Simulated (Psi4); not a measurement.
# C2H6 (ethane) at CCSD(T)/def2-SVPD

What is the vertical singlet–triplet gap of C2H6 (ethane) at CCSD(T)/def2-SVPD? 

The results are computed with Psi4 1.11.

1 further run of the same task is left out (set aside as unsound or not needed).

## 1. The system as given

The species is C2H6 (8 atoms), meant as a singlet with charge 0. SMILES: `CC`. Geometry: relaxed at PBE0-D4/def2-TZVP.

Bond lengths: C1–C2 1.519 Å, C1–H3 1.093 Å, C1–H4 1.093 Å, C1–H5 1.093 Å, C2–H6 1.093 Å, C2–H7 1.093 Å, C2–H8 1.093 Å. Some angles: C1–C2–H6 111.4°, C1–C2–H7 111.4°, C1–C2–H8 111.4°, C2–C1–H3 111.4°, C2–C1–H4 111.4°, C2–C1–H5 111.4°, H6–C2–H7 107.5°, H6–C2–H8 107.5°, H7–C2–H8 107.5°, H3–C1–H4 107.5°.

## 2. A single-point energy at CCSD(T)/def2-SVPD

c2h6.xyz reads:

```xyz
8
C2H6
C     -0.326800     0.132200    -0.672500
C      0.326800    -0.132200     0.672500
H      0.070500    -0.529600    -1.445900
H     -1.407100    -0.025700    -0.629000
H     -0.158600     1.160200    -1.002400
H     -0.070400     0.529600     1.445900
H      1.407100     0.025600     0.628900
H      0.158500    -1.160100     1.002500
```

run_ase.py reads:

```python
import numpy as np
from ase.calculators.psi4 import Psi4
from ase.io import read

mol = read('c2h6.xyz')
calc = Psi4(atoms=mol, method='ccsd(t)', basis='def2-SVPD', memory='1600MB', num_threads=1, charge=0, multiplicity=1, label='psi4-calc', reference='rhf')
calc.psi4.set_options({'puream': True, 'e_convergence': 1e-09, 'd_convergence': 1e-08, 'scf_type': 'pk', 'num_frozen_docc': 2})
mol.calc = calc

print(f'energy: {mol.get_potential_energy():.6f} eV')
```

On the command line:

```
$ python run_ase.py
```

psi4-calc.dat:

```text
=> Loading Basis Set <=

    Name: DEF2-SVPD
    Role: ORBITAL
    Keyword: BASIS

         ---------------------------------------------------------
                                   SCF
                              RHF Reference
                        1 Threads,   1525 MiB Core
         ---------------------------------------------------------

  ==> Geometry <==

    Molecular point group: c1
    Full point group: C1

    Geometry (in Angstrom), charge = 0, multiplicity = 1:

       Center              X                  Y                   Z               Mass
    ------------   -----------------  -----------------  -----------------  -----------------
         C           -0.326800000000     0.132200000000    -0.672500000000    12.000000000000
         C            0.326800000000    -0.132200000000     0.672500000000    12.000000000000
         H            0.070500000000    -0.529600000000    -1.445900000000     1.007825032230
         H           -1.407100000000    -0.025700000000    -0.629000000000     1.007825032230
         H           -0.158600000000     1.160200000000    -1.002400000000     1.007825032230
         H           -0.070400000000     0.529600000000     1.445900000000     1.007825032230
         H            1.407100000000     0.025600000000     0.628900000000     1.007825032230
         H            0.158500000000    -1.160100000000     1.002500000000     1.007825032230

  Running in c1 symmetry.

  Rotational constants: A =      2.69399  B =      0.67226  C =      0.67226 [cm^-1]
  Rotational constants: A =  80763.73058  B =  20153.97802  C =  20153.79285 [MHz]
  Nuclear repulsion =   42.328529513041303

  Charge       = 0
  Multiplicity = 1
  Electrons    = 18
  Nalpha       = 9
  Nbeta        = 9

  ==> Algorithm <==

  SCF Algorithm Type is PK.
  DIIS enabled.
  MOM disabled.
  Fractional occupation disabled.
  Guess Type is SAD.
  Energy threshold   = 1.00e-09
  Density threshold  = 1.00e-08
  Integral threshold = 1.00e-12

  ==> Primary Basis <==

  Basis Set: DEF2-SVPD
    Blend: DEF2-SVPD
    Number of shells: 40
    Number of basis functions: 88
    Number of Cartesian functions: 92
    Spherical Harmonics?: true
    Max angular momentum: 2

  ==> Integral Setup <==

  Using in-core PK algorithm.
   Calculation information:
      Number of atoms:                   8
      Number of AO shells:              40
      Number of primitives:             64
      Number of atomic orbitals:        92
      Number of basis functions:        88

      Integral cutoff                 1.00e-12
      Number of threads:                 1

  Performing in-core PK
  Using 15338972 doubles for integral storage.
  We computed 336606 shell quartets total.
  Whereas there are 336610 unique shell quartets.

  ==> DiskJK: Disk-Based J/K Matrices <==

    J tasked:                  Yes
    K tasked:                  Yes
    wK tasked:                  No
    Memory [MiB]:             1144
    Schwarz Cutoff:          1E-12

  Minimum eigenvalue in the overlap matrix is 3.7309588073E-04.
  Reciprocal condition number of the overlap matrix is 3.9260721780E-05.
    Using symmetric orthogonalization.

  ==> Pre-Iterations <==

  SCF Guess: Superposition of Atomic Densities via on-the-fly atomic UHF (no occupation information).

   -------------------------
    Irrep   Nso     Nmo
   -------------------------
     A         88      88
   -------------------------
    Total      88      88
   -------------------------

  ==> Iterations <==

                        Total Energy        Delta E     RMS |[F,P]|

   @RHF iter SAD:   -78.63390035777597   -7.86339e+01   0.00000e+00
   @RHF iter   1:   -79.09678556344120   -4.62885e-01   3.97595e-03 DIIS/ADIIS
   @RHF iter   2:   -79.16334363034171   -6.65581e-02   1.72884e-03 DIIS/ADIIS
   @RHF iter   3:   -79.17591796339352   -1.25743e-02   3.38525e-04 DIIS/ADIIS
   @RHF iter   4:   -79.17695736339951   -1.03940e-03   4.28105e-05 DIIS
   @RHF iter   5:   -79.17697735644097   -1.99930e-05   6.83283e-06 DIIS
   @RHF iter   6:   -79.17697784241382   -4.85973e-07   8.28175e-07 DIIS
   @RHF iter   7:   -79.17697784938652   -6.97270e-09   8.80740e-08 DIIS
   @RHF iter   8:   -79.17697784946063   -7.41096e-11   1.42310e-08 DIIS
   @RHF iter   9:   -79.17697784946314   -2.51532e-12   2.52229e-09 DIIS
  Energy and wave function converged.

  ==> Post-Iterations <==

    Orbital Energies [Eh]
    ---------------------

    Doubly Occupied:

       1A    -11.218947     2A    -11.218370     3A     -1.010137
       4A     -0.832864     5A     -0.597952     6A     -0.597934
       7A     -0.515847     8A     -0.486329     9A     -0.486303

    Virtual:

      10A      0.103795    11A      0.130342    12A      0.195211
      13A      0.195214    14A      0.214396    15A      0.214402
      16A      0.251250    17A      0.251260    18A      0.251604
      19A      0.297349    20A      0.297352    21A      0.309750
      22A      0.334191    23A      0.334195    24A      0.400395
      25A      0.419158    26A      0.430030    27A      0.466636
      28A      0.472296    29A      0.480886    30A      0.480892
      31A      0.499857    32A      0.499864    33A      0.512813
      34A      0.512826    35A      0.514807    36A      0.572769
      37A      0.581041    38A      0.598799    39A      0.598802
      40A      0.599810    41A      0.599818    42A      0.614549
      43A      0.614563    44A      0.630664    45A      0.676660
      46A      0.676664    47A      1.015413    48A      1.094445
      49A      1.134496    50A      1.151307    51A      1.151328
      52A      1.235459    53A      1.235468    54A      1.238400
      55A      1.249722    56A      1.249762    57A      1.295777
      58A      1.428402    59A      1.428408    60A      1.519080
      61A      1.842067    62A      1.842090    63A      1.871599
      64A      1.871623    65A      1.953485    66A      1.960340
      67A      2.129699    68A      2.129725    69A      2.167834
      70A      2.262145    71A      2.262181    72A      2.312898
      73A      2.312940    74A      2.445217    75A      2.512879
      76A      2.512969    77A      2.615007    78A      2.834998
      79A      2.835080    80A      2.856502    81A      2.969536
      82A      2.969620    83A      3.098868    84A      3.319594
      85A      3.422455    86A      3.422545    87A      3.504084
      88A      3.504155

    Final Occupation by Irrep:
              A
    DOCC [     9 ]
    NA   [     9 ]
    NB   [     9 ]

  @RHF Final Energy:   -79.17697784946314

   => Energetics <=

    Nuclear Repulsion Energy =             42.3285295130413033
    One-Electron Energy =                -189.0816443881837472
    Two-Electron Energy =                  67.5761370256793015
    Total Energy =                        -79.1769778494631424

Computation Completed

Properties will be evaluated at   0.000000,   0.000000,   0.000000 [a0]

Properties computed using the SCF density matrix

 Multipole Moments:

 ------------------------------------------------------------------------------------
     Multipole            Electronic (a.u.)      Nuclear  (a.u.)        Total (a.u.)
 ------------------------------------------------------------------------------------

 L = 1.  Multiply by 2.5417464519 to convert [e a0] to [Debye]
 Dipole X            :         -0.0000071            0.0000000           -0.0000071
 Dipole Y            :         -0.0000115           -0.0000000           -0.0000115
 Dipole Z            :          0.0000237            0.0000000            0.0000237
 Magnitude           :                                                    0.0000273

 ------------------------------------------------------------------------------------

	total time  =          1 seconds =       0.02 minutes
 MINTS: Wrapper to libmints.

   Calculation information:
      Number of threads:                 1
      Number of atoms:                   8
      Number of AO shells:              40
      Number of SO shells:              40
      Number of primitives:             64
      Number of atomic orbitals:        92
      Number of basis functions:        88

      Number of irreps:                  1
      Integral cutoff                 1.00e-12
      Number of functions per irrep: [  88 ]

 OEINTS: Overlap, kinetic, potential, dipole, and quadrupole integrals
         stored in file 35.

      Computing two-electron integrals...done
      Computed 7627436 non-zero two-electron integrals.
        Stored in file 33.

	Wfn Parameters:
	--------------------
	Wavefunction         = CCSD_T
	Number of irreps     = 1
	Number of MOs        = 88
	Number of active MOs = 86
	AO-Basis             = NONE
	Semicanonical        = false
	Reference            = RHF
	Print Level          = 1

	IRREP	# MOs	# FZDC	# DOCC	# SOCC	# VIRT	# FZVR
	-----	-----	------	------	------	------	------
	 A	   88	    2	    7	    0	    79	    0
	Transforming integrals...
	IWL integrals will be deleted.
	(OO|OO)...
	Presorting SO-basis two-electron integrals.
	Sorting File: SO Ints (nn|nn) nbuckets = 1
	Constructing frozen core operators
	Starting first half-transformation.
	Sorting half-transformed integrals.
	First half integral transformation complete.
	Starting second half-transformation.
	Two-electron integral transformation complete.
	(OO|OV)...
	Starting second half-transformation.
	Two-electron integral transformation complete.
	(OO|VV)...
	Starting second half-transformation.
	Two-electron integral transformation complete.
	(OV|OO)...
	Starting first half-transformation.
	Sorting half-transformed integrals.
	First half integral transformation complete.
	Starting second half-transformation.
	Two-electron integral transformation complete.
	(OV|OV)...
	Starting second half-transformation.
	Two-electron integral transformation complete.
	(OV|VV)...
	Starting second half-transformation.
	Two-electron integral transformation complete.
	(VV|OO)...
	Starting first half-transformation.
	Sorting half-transformed integrals.
	First half integral transformation complete.
	Starting second half-transformation.
	Two-electron integral transformation complete.
	(VV|OV)...
	Starting second half-transformation.
	Two-electron integral transformation complete.
	(VV|VV)...
	Starting second half-transformation.
	Two-electron integral transformation complete.
	Frozen core energy     =    -80.39673542100205

	Size of irrep 0 of <ab|cd> integrals:     38.950 (MW) /    311.601 (MB)
	Total:                                    38.950 (MW) /    311.601 (MB)

	Size of irrep 0 of <ia|bc> integrals:      3.451 (MW) /     27.610 (MB)
	Total:                                     3.451 (MW) /     27.610 (MB)

	Size of irrep 0 of tijab amplitudes:       0.306 (MW) /      2.446 (MB)
	Total:                                     0.306 (MW) /      2.446 (MB)

	Nuclear Rep. energy          =     42.32852951304130
	SCF energy                   =    -79.17697784946314
	One-electron energy          =    -73.16280842798446
	Two-electron energy          =     32.05403648648222
	Reference energy             =    -79.17697784946299

	total time  =          6 seconds =       0.10 minutes
            **************************
            *                        *
            *        CCENERGY        *
            *                        *
            **************************

    Nuclear Rep. energy (wfn)     =   42.328529513041303
    SCF energy          (wfn)     =  -79.176977849463142
    Reference energy    (file100) =  -79.176977849462986

    Input parameters:
    -----------------
    Wave function   =     CCSD_T
    Reference wfn   =     RHF
    Brueckner       =     No
    Memory (Mbytes) =     1600.0
    Maxiter         =     50
    R_Convergence   =     1.0e-07
    E_Convergence   =     1.0e-09
    Restart         =     Yes
    DIIS            =     Yes
    AO Basis        =     NONE
    ABCD            =     NEW
    Cache Level     =     2
    Cache Type      =     LOW
    Print Level     =     1
    Num. of threads =     1
    # Amps to Print =     10
    Print MP2 Amps? =     No
    Analyze T2 Amps =     No
    Print Pair Ener =     No
    Local CC        =     No
    SCS-MP2         =     False
    SCSN-MP2        =     False
    SCS-CCSD        =     False

MP2 correlation energy -0.3149779028570825
                Solving CC Amplitude Equations
                ------------------------------
  Iter             Energy              RMS        T1Diag      D1Diag    New D1Diag    D2Diag
  ----     ---------------------    ---------   ----------  ----------  ----------   --------
     0        -0.314977902857083    0.000e+00    0.000000    0.000000    0.000000    0.121621
     1        -0.340863443731676    5.034e-02    0.005844    0.010632    0.010632    0.130518
     2        -0.350395162870592    1.563e-02    0.006895    0.012578    0.012578    0.136287
     3        -0.351049564706569    3.662e-03    0.007300    0.013447    0.013447    0.137323
     4        -0.351087102587477    1.054e-03    0.007344    0.013514    0.013514    0.137533
     5        -0.351096220701028    2.674e-04    0.007350    0.013541    0.013541    0.137551
     6        -0.351097581235573    8.115e-05    0.007352    0.013547    0.013547    0.137549
     7        -0.351098179190138    1.760e-05    0.007352    0.013547    0.013547    0.137549
     8        -0.351098440344358    4.686e-06    0.007352    0.013548    0.013548    0.137549
     9        -0.351098403236011    1.144e-06    0.007352    0.013548    0.013548    0.137549
    10        -0.351098390215681    3.406e-07    0.007352    0.013548    0.013548    0.137549
    11        -0.351098395108534    9.468e-08    0.007352    0.013548    0.013548    0.137549
    12        -0.351098396577920    2.808e-08    0.007352    0.013548    0.013548    0.137549
    13        -0.351098397508851    7.921e-09    0.007352    0.013548    0.013548    0.137549
    14        -0.351098397556054    2.369e-09    0.007352    0.013548    0.013548    0.137549

    Iterations converged.

    Largest TIA Amplitudes:
              4   8        -0.0096421266
              4  59         0.0069250785
              3  21         0.0051254385
              2  22        -0.0051248831
              2   9        -0.0051013609
              3  10         0.0051011749
              6  63         0.0044432314
              5  62        -0.0044428315
              3  60         0.0043400298
              2  61         0.0043397823

    Largest TIjAb Amplitudes:
      4   4  26  26        -0.0295937529
      4   4  11  26        -0.0164395808
      4   4  26  11        -0.0164395808
      3   3  21  21        -0.0134231076
      2   2  22  22        -0.0134223243
      4   4  37  37        -0.0134162304
      4   4  26  34        -0.0128144863
      4   4  34  26        -0.0128144863
      4   4  26  44         0.0126236600
      4   4  44  26         0.0126236600

    SCF energy       (wfn)                    =  -79.176977849463142
    Reference energy (file100)                =  -79.176977849462986

    Opposite-spin MP2 correlation energy      =   -0.249716339860875
    Same-spin MP2 correlation energy          =   -0.065261562996208
    Singles MP2 correlation energy            =   -0.000000000000000
    MP2 correlation energy                    =   -0.314977902857083
      * MP2 total energy                      =  -79.491955752320067

    Opposite-spin CCSD correlation energy     =   -0.288738682452937
    Same-spin CCSD correlation energy         =   -0.062359715103116
    Singles CCSD correlation energy           =    0.000000000000000
    CCSD correlation energy                   =   -0.351098397556054
      * CCSD total energy                     =  -79.528076247019044

            **************************
            *                        *
            *        CCTRIPLES       *
            *                        *
            **************************

    Wave function   =    CCSD_T
    Reference wfn   =      RHF

    Nuclear Rep. energy (wfn)                =   42.328529513041303
    SCF energy          (wfn)                =  -79.176977849463142
    Reference energy    (file100)            =  -79.176977849462986
    CCSD energy         (file100)            =   -0.351098397556054
    Total CCSD energy   (file100)            =  -79.528076247019044

    Number of ijk index combinations:               84
    Approx. words needed per explicit thread:         1972156
    Number of threads for explicit ijk threading:    1

    MKL num_threads set to 1 for explicit threading.

    (T) energy                                =   -0.009726697774987
      * CCSD(T) total energy                  =  -79.537802944794024
```

The script printed:

```text
energy: -2164.333859 eV
```

Run time: 23 s. Hardware: 1 thread of AMD EPYC 7R43 (Zen 3), shared host; peak memory 0.78 GiB.

(Continued in part 2 of 2.)
